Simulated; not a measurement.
COS (SMILES O=C=S), singlet, geometry from GFN2-xTB. Base run: the program with HF/aug-cc-pVDZ.

Here is a job for the program.
Input:
```yaml
crystal:
  periodic: [false, false, false]
  atoms:
    - {symbol: O, position_ang: [-0.00000000, -0.00000000, -1.66686897]}
    - {symbol: C, position_ang: [-0.00000000, -0.00000000, -0.51282480]}
    - {symbol: S, position_ang: [0.00000000, 0.00000000, 1.02574379]}
basis:
  gaussian:
    orbitals: aug-cc-pVDZ
hamiltonian:
  xc: hf
```

Each row names what was changed in the base input (with any setting that the change needs).

```json
[
 {"change": "base", "ΔE vs base (kcal/mol)": "0.000", "<S^2>": "0.000"},
 {"change": "charge = 0; multiplicity = 5; reference = restricted open-shell", "ΔE vs base (kcal/mol)": "241.8", "<S^2>": "6.000"},
 {"change": "reference = unrestricted", "ΔE vs base (kcal/mol)": "-0.008", "<S^2>": "0.000"},
 {"change": "charge = 0; multiplicity = 3", "ΔE vs base (kcal/mol)": "104.0", "<S^2>": "2.029"},
 {"change": "charge = 1; multiplicity = 2; reference = restricted open-shell", "ΔE vs base (kcal/mol)": "?", "<S^2>": "?"},
 {"change": "charge = 1; multiplicity = 2", "ΔE vs base (kcal/mol)": "?", "<S^2>": "?"},
 {"change": "charge = 1; multiplicity = 4", "ΔE vs base (kcal/mol)": "345.6", "<S^2>": "3.932"},
 {"change": "charge = 0; multiplicity = 5", "ΔE vs base (kcal/mol)": "229.7", "<S^2>": "6.060"},
 {"change": "charge = -1; multiplicity = 2", "ΔE vs base (kcal/mol)": "?", "<S^2>": "?"},
 {"change": "charge = 2; multiplicity = 1", "ΔE vs base (kcal/mol)": "713.2", "<S^2>": "0.000"}
]
```

Q: Fill in the missing entries.

A: 
- charge = 1; multiplicity = 2; reference = restricted open-shell, ΔE vs base (kcal/mol): 243.9
- charge = 1; multiplicity = 2; reference = restricted open-shell, <S^2>: 0.750
- charge = 1; multiplicity = 2, ΔE vs base (kcal/mol): 235.9
- charge = 1; multiplicity = 2, <S^2>: 0.902
- charge = -1; multiplicity = 2, ΔE vs base (kcal/mol): 35.34
- charge = -1; multiplicity = 2, <S^2>: 0.751

All states are at the same geometry, so the differences are vertical. Another spin state of an ion may lie lower. Anions depend strongly on diffuse functions, and one that lies above the neutral species isn't bound at this level. A row whose <S^2> is well above S(S+1) is a mixture of spin states.
